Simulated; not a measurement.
in.yaml

```yaml
crystal:
  periodic: [false, false, false]
  atoms:
    - {symbol: Ge, position_ang: [0.050734, -0.040595, 1.066110]}
    - {symbol: Si, position_ang: [-0.114141, 0.098128, -1.341282]}
    - {symbol: N, position_ang: [-0.037520, -0.092216, -2.915734]}
    - {symbol: H, position_ang: [0.045588, 1.472793, 1.059759]}
basis:
  gaussian: {orbitals: cc-pVDZ}
magnetization: {spin_polarized: true, initial_magnetization: 0}
correlation: {method: ccsdt_q, electrons: outside_noble_gas}
```

```sh
$ dft run in.yaml --threads 1 --pin off --events-out ev --progress --plain --max-ram 2393MiB
```

The program prints:

```
1240 factors; integrals over basis functions are off by at most 2.1e-7 eV
mean field evaluation 1: about -65818.5612 eV, gradient 3.9e1 eV
mean field evaluation 2: about -65818.6135 eV, gradient 3.9e1 eV
mean field evaluation 4: about -65827.3710 eV, gradient 5.5e0 eV
mean field evaluation 8: about -65827.8953 eV, gradient 3.0e-1 eV
mean field evaluation 16: about -65827.9109 eV, gradient 6.7e-5 eV
mean field evaluation 32: about -65828.9658 eV, gradient 9.7e-2 eV
mean field evaluation 64: about -65828.9487 eV, gradient 1.3e-1 eV
mean field evaluation 96: about -65827.9109 eV, gradient 4.5e-4 eV
mean field evaluation 128: about -65828.7021 eV, gradient 1.8e0 eV
mean field evaluation 160: about -65828.2158 eV, gradient 1.3e0 eV
...
cycle  33  -9.92638326 eV  change    2.0e-5 eV  update   5.9e-6
cycle  34  -9.92637317 eV  change    1.0e-5 eV  update   4.1e-6
cycle  35  -9.92636383 eV  change    9.3e-6 eV  update   2.8e-6
cycle  36  -9.92635754 eV  change    6.3e-6 eV  update   1.9e-6
cycle  37  -9.92635274 eV  change    4.8e-6 eV  update   1.5e-6
cycle  38  -9.92635022 eV  change    2.5e-6 eV  update   1.1e-6
cycle  39  -9.92634855 eV  change    1.7e-6 eV  update   8.7e-7
cycle  40  -9.92634600 eV  change    2.5e-6 eV  update   7.1e-7
cycle  41  -9.92634474 eV  change    1.3e-6 eV  update   5.0e-7
cycle  42  -9.92634434 eV  change    4.0e-7 eV  update   3.5e-7
perturbative correction -0.15188606 eV, -0.0055817097 hartree
Total energy: -65839.04430744 eV, -2419.5402509912 hartree
```

Ran on 1 thread of Arm Neoverse V2, shared host: 3.9 min wall, 0.82 GiB peak host memory.
